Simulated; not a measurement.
**Cd2Rh: from a trial structure to a relaxed crystal**

Theory: DFT PBE, scalar-relativistic, plane waves, PAW. Cutoff 420 eV, Γ-centred k mesh, Gaussian smearing, no spin polarisation in the final step.

The start puts Cd2Rh on the cubic Laves (C15) structure type (Fd-3m, No. 227), with Rh in place of Mg, Cd in place of Cu, at a guessed volume.

```
Cd Rh
1.0
     0.00000    3.93818    3.93818
     3.93818    0.00000    3.93818
     3.93818    3.93818    0.00000
Cd Rh
4 2
Direct
  0.62500 0.62500 0.62500
  0.12500 0.62500 0.62500
  0.62500 0.62500 0.12500
  0.62500 0.12500 0.62500
  0.00000 0.00000 0.00000
  0.25000 0.25000 0.25000
```

Cell and atoms relax at zero pressure; the relaxation can't lower the symmetry of the start. After a coarse first stage the cell is made exact in the group found at 0.06 Å.

Energies over the elements count from the elements' standard structures at the same level, with no empirical corrections.

(1) What does it relax into?

(2) What are its volume, energy, density and gap?

Answers

(1) It keeps Fd-3m (No. 227). The result has the cubic Laves (C15) structure. Conventional cell: a = 7.677 Å. Cd has 6 Cd at 2.71 Å and 6 Rh at 3.18 Å; Rh is coordinated by 12 Cd at 3.18 Å and 4 Rh at 3.32 Å.

```
Cd Rh
1.0
     0.00000    3.83875    3.83875
     3.83875    0.00000    3.83875
     3.83875    3.83875    0.00000
Cd Rh
4 2
Cartesian
  4.7984 4.7984 4.7984
  4.7984 2.8791 2.8791
  2.8791 2.8791 4.7984
  2.8791 4.7984 2.8791
  0.0000 0.0000 0.0000
  1.9194 1.9194 1.9194
```

(2) The volume per atom is 18.86 Å³. The density is 9.62 g/cm³ and the energy over the elements is 0.34 eV/atom. The gap on the 8×8×8 mesh is 0 eV (a metal).

The final run used a 8×8×8 mesh on its 6-atom cell and 0.10 eV smearing. For metals, differences of a few meV/atom aren't resolved. A structure relaxed within its symmetry needn't be a true minimum.

Cost: 3 runs of about 0.8 core-minutes in all, on Intel Xeon Platinum 8375C (Ice Lake) (shared hosts).